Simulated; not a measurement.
System: phosphorus atom, P, net charge 0, quartet state.

Quantity: ionisation energy (to the triplet state of charge +1; each state is the SCF solution reached for its spin), in eV. Valence correlation only, unless marked. UHF or UKS for open shells. Spin-orbit coupling is left out. No relativistic terms. CBS(X,Y): correlation extrapolated as X^-3; Hartree-Fock from the larger set.

```csv
level,program,ionisation energy (eV)
HF/aug-cc-pVTZ,unnamed code,9.91
```

Task: Estimate the value at CCSD(T)/CBS(aug-cc-pV(T+d)Z,aug-cc-pV(Q+d)Z) as computed with an electronic-structure code.

Result: 10.52 eV, so HF/aug-cc-pVTZ differs from it by -0.61 eV.
